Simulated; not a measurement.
**N–AsH₂⁺, doublet: the ladder up to RCCSDT(Q)**

Geometry: that of the N–AsH2, singlet, kept fixed.

```yaml
atoms:
  - { symbol: N, position_ang: [0.0000, 0.0000, 1.4062] }
  - { symbol: As, position_ang: [0.0000, 0.0000, -0.2315] }
  - { symbol: H, position_ang: [0.0000, -1.2004, -1.1651] }
  - { symbol: H, position_ang: [0.0000, 1.2004, -1.1651] }
```

Basis cc-pVDZ. Correlated methods freeze the noble-gas cores and the filled d shells of p-block atoms, which leaves 11 electrons in 36 orbitals. Prefix R: restricted or restricted open-shell reference; prefix U: unrestricted. Active spaces: valence = (11e, 10o) chosen from the atoms' valence shells. No spin–orbit coupling is included, and no scalar relativity.

Full CI isn't at hand for all of this; RCCSDT(Q) serves as the reference, and is uncertain by about the last step of the cluster series. The frozen core follows each run's orbitals, which can shift R against U totals by a few meV for light atoms and by up to 0.1 eV past Ca.

```
UHF ⟨S²⟩                          : 1.364
T1 diagnostic (RCCSD)             : 0.0340
largest doubles amplitude (RCCSD) : 0.174
```

| level | E − E(RCCSDT(Q)) (kJ/mol) | share of correlation (%) | wall time |
| --- | --- | --- | --- |
| RHF | 777.4 | 0.00 | – |
| RMP2 | 119.3 | 84.65 | – |
| RCCSD | 39.0 | 94.98 | – |
| RCCSD(T) | 7.3 | 99.06 | 9 s |
| BCCD(T) | 7.7 | 99.01 | 10 s |
| RCCSDT | 3.7 | 99.53 | – |
| CASSCF (valence space) | 428.2 | 44.92 | – |
| NEVPT2 (valence space) | 84.4 | 89.14 | 10 s |
| MRCISD (valence space) | 24.5 | 96.85 | – |
| MRCISD+Q (valence space) | 0.6 | 99.92 | 14 s |
| MRCISD+Q(relaxed) (valence space) | -2.0 | 100.26 | 17 s |

The correlation energy at RCCSDT(Q), counted from RHF, is -8.058 eV. That run took 33 s on 1 thread of Arm Neoverse V1, shared host.

Run but not shown, since their state or frozen core can't be matched to the reference's or they repeat it: UHF, UMP2, UCCSD, UCCSD(T), UCCSDT, UCCSDT(Q).

Times hold each run's SCF and search for its determinant on a shared host, so for small cases they say little of a method's own cost; they ran on 1 thread of Arm Neoverse V1.

Natural occupations of CASSCF (valence space) about the gap: 1.991 1.981 1.964 1.954 1.869 0.998 0.135 0.058 0.030 0.019; effectively unpaired electrons, Σ n²(2−n)², 1.16.
